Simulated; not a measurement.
Input file for the program: R-CAM-B3LYP/def2-TZVPPD on CH3Cl (SMILES CCl) with ghost functions. Files ending in .json are basis or fitting sets from the Basis Set Exchange.

Input:
```yaml
crystal:
  periodic: [false, false, false]
  atoms:
    - {symbol: C, position_ang: [-0.95224325, -0.66401562, 3.07120465]}
    - {symbol: Cl, position_ang: [0.43347248, 0.45770305, 3.28008228]}
    - {symbol: H, position_ang: [-0.56513635, -1.63080820, 2.76492467]}
    - {symbol: H, position_ang: [-1.47201665, -0.74217836, 4.02119842]}
    - {symbol: H, position_ang: [-1.60693717, -0.25867683, 2.30636400]}
basis:
  gaussian:
    orbitals: def2-TZVPPD.json
    ghost_atoms:
      - {symbol: N, position_ang: [0.21845922, -0.37646004, -0.16395709]}
      - {symbol: N, position_ang: [1.10229885, 0.08335934, -0.60762064]}
hamiltonian:
  xc: {name: CAM-B3LYP}
scf: {lower_state_search: off}
```

It printed:

```
WARN dft: RAYON_NUM_THREADS=1 ignored (pool sized by the plan → 1); use --threads N
Functional definition: CAM-B3LYP
these checks for a lower state are left out or cut short: stability, starts, cluster_reference, orbital_swaps, neighbouring_geometries, increment
integrals: 0.14 GiB planned
1039 factors; their error is unknown
integrals: 0.17 GiB planned
293 factors; integrals over basis functions are off by at most 3.9e-5 eV
mean field: 1.11 GiB planned
mean field evaluation 1: about -13607.5493 eV, gradient 2.8e1 eV
mean field evaluation 2: about -13607.8697 eV, gradient 2.4e1 eV
mean field evaluation 4: about -13609.1954 eV, gradient 5.0e-1 eV
mean field evaluation 8: about -13609.1959 eV, gradient 3.9e-2 eV
mean field evaluation 16: about -13609.2090 eV, gradient 6.0e-6 eV
mean field -13609.20896831 eV, -500.1292049322 hartree, gradient 6.0e-6 eV, S^2 0.000000; 0 other end points of the search recorded, 0 dependent functions left out
reference -13609.20908394 eV, -500.1292091815 hartree; 13, 13 occupied and 200, 200 virtual orbitals, 1039 factors
Total energy: -13609.20908394 eV, -500.1292091815 hartree
Checks for a lower state left out: stability, starts, cluster_reference, orbital_swaps, neighbouring_geometries, increment
```

The calculation finished and met its thresholds.

Cost: about 4 core-seconds (a rough figure).
